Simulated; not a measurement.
Rock-salt VC was calculated with PBE (PAW).

Run with plane-wave cutoff 500 eV, 16×16×1 k mesh (along the axes of the cell as run), Fermi–Dirac smearing 0.05 eV, scalar-relativistic PAW data made under PBE.

Estimate the surface energy of the (100) face and work function of the (100) face that the calculation returns.


surface energy of the (100) face: 1.19 J/m²
work function of the (100) face: 4.25 eV

The slab of 12 atoms is relaxed and unreconstructed.

Static lattice: no zero-point or thermal effects.

The result took around 10 core-minutes (rough).
